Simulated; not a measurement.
## Nudged elastic band run: C3H6S

Input:

```yaml
crystal:
  periodic: [false, false, false]
  atoms:
    - { symbol: C, position_ang: [-0.490246, 0.810621, -0.858029] }
    - { symbol: C, position_ang: [-0.411054, -0.46063, -0.052774] }
    - { symbol: C, position_ang: [0.761707, -0.54557, 0.889768] }
    - { symbol: S, position_ang: [-1.524557, -1.666426, -0.190613] }
    - { symbol: H, position_ang: [-1.309064, 0.783631, -1.589679] }
    - { symbol: H, position_ang: [-0.643106, 1.673061, -0.180198] }
    - { symbol: H, position_ang: [0.467987, 0.998304, -1.378922] }
    - { symbol: H, position_ang: [0.79722, 0.347568, 1.542549] }
    - { symbol: H, position_ang: [0.727387, -1.452638, 1.508183] }
    - { symbol: H, position_ang: [1.706826, -0.539121, 0.312614] }
basis:
  gaussian: { orbitals: "6-31G*" }
hamiltonian:
  xc: pbe
  dispersion: d4
neb:
  order_check: false
  images: 5
  f_tol: 0.03
  max_iterations: 60
  final_atoms:
    - { symbol: C, position_ang: [-0.41116939, 0.72173685, -0.97382881] }
    - { symbol: C, position_ang: [-0.48572859, -0.37650331, 0.05576774] }
    - { symbol: C, position_ang: [0.72705962, -0.50586627, 0.94138034] }
    - { symbol: S, position_ang: [-1.79635553, -1.36324905, 0.20265672] }
    - { symbol: H, position_ang: [-1.32350777, 0.77377131, -1.58373083] }
    - { symbol: H, position_ang: [-0.24443491, 1.69818392, -0.47873258] }
    - { symbol: H, position_ang: [0.46224656, 0.56204473, -1.63603525] }
    - { symbol: H, position_ang: [0.61664703, -1.32048011, 1.66990568] }
    - { symbol: H, position_ang: [1.62990312, -0.68545586, 0.32596918] }
    - { symbol: H, position_ang: [0.90843987, 0.4446178, 1.47954681] }
  initial_path:
    images:
      - { positions_ang: [[-0.490246, 0.810621, -0.858029], [-0.411054, -0.46063, -0.052774], [0.761707, -0.54557, 0.889768], [-1.524557, -1.666426, -0.190613], [-1.309064, 0.783631, -1.589679], [-0.643106, 1.673061, -0.180198], [0.467987, 0.998304, -1.378922], [0.79722, 0.347568, 1.542549], [0.727387, -1.452638, 1.508183], [1.706826, -0.539121, 0.312614]] }
      - { positions_ang: [[-0.45558705, 0.77209105, -0.8972385], [-0.43197916, -0.4214051, -0.01811293], [0.74556499, -0.53551603, 0.89719336], [-1.59908735, -1.5508813, -0.05225904], [-1.32304524, 0.78659724, -1.59053798], [-0.51539649, 1.69006578, -0.28817346], [0.4571248, 0.84963684, -1.47666132], [0.67948809, -0.04924514, 1.67448875], [0.97572924, -1.38158411, 1.18824311], [1.55028816, -0.21095924, 0.56595701]] }
      - { positions_ang: [[-0.42092809, 0.7335611, -0.936448], [-0.45290431, -0.3821802, 0.01654814], [0.72942298, -0.52546206, 0.90461873], [-1.6736177, -1.4353366, 0.08609491], [-1.33702647, 0.78956349, -1.59139696], [-0.38768697, 1.70707057, -0.39614892], [0.44626259, 0.70096969, -1.57440065], [0.56175617, -0.44605828, 1.80642849], [1.22407147, -1.31053021, 0.86830322], [1.39375032, 0.11720252, 0.81930003]] }
      - { positions_ang: [[-0.38626914, 0.69503115, -0.9756575], [-0.47382947, -0.3429553, 0.05120922], [0.71328098, -0.51540808, 0.91204409], [-1.74814805, -1.31979191, 0.22444887], [-1.35100771, 0.79252973, -1.59225594], [-0.25997746, 1.72407535, -0.50412437], [0.43540039, 0.55230253, -1.67213997], [0.44402426, -0.84287143, 1.93836824], [1.47241371, -1.23947632, 0.54836333], [1.23721249, 0.44536428, 1.07264304]] }
      - { positions_ang: [[-0.39456922, 0.70393305, -0.97504794], [-0.47779584, -0.35413797, 0.05272872], [0.71787386, -0.51222748, 0.92182284], [-1.76421721, -1.33427762, 0.21718482], [-1.34184106, 0.78627693, -1.58941424], [-0.25479661, 1.71544487, -0.49566044], [0.44434911, 0.55554993, -1.66010506], [0.50156518, -1.00207432, 1.84888072], [1.52491018, -1.05480283, 0.47423195], [1.12762161, 0.44511545, 1.20827763]] }
      - { positions_ang: [[-0.40286931, 0.71283495, -0.97443838], [-0.48176222, -0.36532064, 0.05424823], [0.72246674, -0.50904688, 0.93160159], [-1.78028637, -1.34876334, 0.20992077], [-1.33267442, 0.78002412, -1.58657254], [-0.24961576, 1.70681439, -0.48719651], [0.45329784, 0.55879733, -1.64807015], [0.55910611, -1.16127722, 1.7593932], [1.57740665, -0.87012935, 0.40010056], [1.01803074, 0.44486663, 1.34391222]] }
      - { positions_ang: [[-0.41116939, 0.72173685, -0.97382881], [-0.48572859, -0.37650331, 0.05576774], [0.72705962, -0.50586627, 0.94138034], [-1.79635553, -1.36324905, 0.20265672], [-1.32350777, 0.77377131, -1.58373083], [-0.24443491, 1.69818392, -0.47873258], [0.46224656, 0.56204473, -1.63603525], [0.61664703, -1.32048011, 1.66990568], [1.62990312, -0.68545586, 0.32596918], [0.90843987, 0.4446178, 1.47954681]] }
```

Command:

```bash
$ dft run input.yaml --threads 1 --pin off --max-ram 2048MiB --backend cpu --events-out ev --progress --plain --runs-dir out
```

Output, in part (warnings, iteration lines, the closing report on the highest movable image, with atoms numbered from 0):

```
NEB end point (image 0): max|allowed force component| = 9.259e-3 eV/Å (the criterion of neb.relax_end_points is 1.000e-2)
NEB end point (image 6): max|allowed force component| = 8.938e-3 eV/Å (the criterion of neb.relax_end_points is 1.000e-2)
NEB iter   1: max|band force component| = 9.304e0 eV/Å  barrier→ = 2.5170 eV  barrier← = 2.5175 eV  Δτ_max = 0.1998 Å  (185 SCF iters)
NEB iter   2: max|band force component| = 1.955e0 eV/Å  barrier→ = 0.2674 eV  barrier← = 0.2679 eV  Δτ_max = 0.1980 Å  (149 SCF iters)
NEB iter   3: max|band force component| = 1.340e0 eV/Å  barrier→ = 0.1972 eV  barrier← = 0.1977 eV  Δτ_max = 0.1636 Å  (154 SCF iters)
NEB iter   4: max|band force component| = 6.865e-1 eV/Å  barrier→ = 0.0552 eV  barrier← = 0.0557 eV  Δτ_max = 0.0511 Å  (143 SCF iters)
NEB iter   5: max|band force component| = 1.648e-1 eV/Å  barrier→ = 0.0407 eV  barrier← = 0.0411 eV  CI = image 3  Δτ_max = 0.0137 Å  (150 SCF iters)
NEB iter   6: max|band force component| = 5.838e-2 eV/Å  barrier→ = 0.0395 eV  barrier← = 0.0400 eV  CI = image 3  Δτ_max = 0.0288 Å  (153 SCF iters)
NEB iter   7: max|band force component| = 6.109e-2 eV/Å  barrier→ = 0.0391 eV  barrier← = 0.0395 eV  CI = image 3  Δτ_max = 0.0144 Å  (150 SCF iters)
NEB iter   8: max|band force component| = 4.661e-2 eV/Å  barrier→ = 0.0388 eV  barrier← = 0.0392 eV  CI = image 3  Δτ_max = 0.0144 Å  (151 SCF iters)
NEB iter   9: max|band force component| = 1.508e-2 eV/Å  barrier→ = 0.0386 eV  barrier← = 0.0391 eV  CI = image 3  Δτ_max = 0.0000 Å  (305 SCF iters)
Total energy: -14034.46684970 eV, -515.7571438232 hartree
Atom 0 at    -0.445843     0.766547    -0.944448 Å, force    -0.015253     0.003056     0.003594 eV/Å
Atom 1 at    -0.451093    -0.399451     0.005434 Å, force     0.008723     0.007587     0.001768 eV/Å
Atom 2 at     0.752833    -0.505292     0.916739 Å, force    -0.010324    -0.005262     0.013275 eV/Å
Atom 3 at    -1.681649    -1.493145     0.064600 Å, force    -0.001575    -0.003888    -0.003825 eV/Å
Atom 4 at    -1.334834     0.780088    -1.589913 Å, force     0.005848    -0.001811     0.002434 eV/Å
Atom 5 at    -0.392096     1.714321    -0.372750 Å, force     0.007181    -0.005674    -0.000506 eV/Å
Atom 6 at     0.468021     0.739067    -1.569487 Å, force     0.000663     0.000869    -0.006206 eV/Å
Atom 7 at     0.430840    -0.466050     1.971912 Å, force     0.005725     0.003389    -0.009195 eV/Å
Atom 8 at     1.246206    -1.482740     0.780529 Å, force     0.000409     0.003339    -0.001363 eV/Å
Atom 9 at     1.490716     0.295454     0.740283 Å, force    -0.001398    -0.001606     0.000024 eV/Å
Dipole moment:     0.478634     0.408016    -0.003745 e Å
```

The forces met the threshold. A vibrational analysis at the climbing image gives one clearly imaginary mode, 132i cm⁻¹: a first-order saddle point.

Final band (atoms are numbered from 1 in the order of the input):

| image | path coordinate (Å) | energy (eV) | dihedral S4–C2–C3–H8 (°) |
| --- | --- | --- | --- |
| 0 | 0.00 | 0.000 | -127 |
| 1 | 0.61 | 0.002 | -107 |
| 2 | 1.23 | 0.023 | -83 |
| 3 | 1.84 | 0.039 | -59 |
| 4 | 2.43 | 0.026 | -38 |
| 5 | 3.01 | 0.004 | -17 |
| 6 | 3.60 | 0.000 | 0 |

Time of the run: 2 min on 1 thread of Arm Neoverse V1, with other jobs on the host, peak memory 0.25 GiB.
